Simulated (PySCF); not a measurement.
F2, triplet, at the geometry of the source list (a higher spin typed on purpose: for a closed-shell molecule this is an excited state). Base run: PBE0/6-31+G* (PySCF).

Here is a job for PySCF.
```python
from pyscf import gto, scf, dft, solvent

mol = gto.M(
    atom='''
F     0.70040000   -0.01650000    0.00860000
F    -0.70040000    0.01650000   -0.00860000
''',
    basis='6-31+g*',
    spin=2,
    verbose=3,
)

mf = dft.UKS(mol)
mf.xc = 'pbe0'
mf.kernel()
mf.analyze()
```

Each row names what was changed in the base input (with any setting that the change needs).

```tsv
change	ΔE vs base (kJ/mol)
base	0.00
model = IEF-PCM; solvent = water	-0.70
model = IEF-PCM; solvent = toluene; lebedev_order = 11	-0.30
model = IEF-PCM; solvent = dichloromethane	-0.58
model = IEF-PCM; solvent = toluene; lebedev_order = 41	-0.31
model = IEF-PCM; solvent = toluene	-0.31
model = IEF-PCM; solvent = toluene; vdw_scale = 1.1	-0.49
model = C-PCM; solvent = toluene	-0.41
model = IEF-PCM; solvent = toluene; r_probe = 0.5	-0.09
model = COSMO; solvent = toluene	-0.34
model = IEF-PCM; solvent = acetonitrile	-0.68
model = SS(V)PE; solvent = toluene	-0.31
```

The base is the gas phase, so ΔE is the electrostatic part of solvation at a fixed geometry, without cavity and dispersion terms.

Open shells are given as the SCF converged; they aren't shown to be the lowest states, and a large step between rows can be another state.
